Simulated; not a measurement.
System: hcp Zn. Method: HSE06 (plane waves, PAW).

Slab and bulk are held at their r²SCAN geometries and not relaxed under HSE06, which leaves forces of up to 0.15 eV/Å in the slab and a pressure of 4.6 GPa in the bulk. An unreconstructed slab of the (0001) face has 6 atoms, two equal faces of 5.877 Å² each and an energy of -19913.3919 eV. A bulk cell of 2 atoms with the same orientation and in-plane k mesh has -6637.8668 eV. Energies are extrapolated to zero smearing.

Run with plane-wave cutoff 500 eV, 12×12×1 k mesh (along the axes of the cell as run), Fermi–Dirac smearing 0.1 eV, scalar-relativistic PAW data made under PBE.

Worked out: γ = (E_slab − N E_bulk per atom)/2A = [-19913.3919 − 6 × (-6637.8668/2)]/(2 × 5.877) = 0.0177 eV/Å². With 16.022 J/m² per eV/Å² this is 0.28 J/m², or 0.10 eV per surface cell and face.

Note: exact exchange on metals is sensitive to the k mesh and can open a false gap; the run warned that the count of filled bands differs between k points; the run warned that its SCF threshold was loose for the stress; the run warned that its exchange threshold was loose for the stress.

The program is a code for electronic structure.
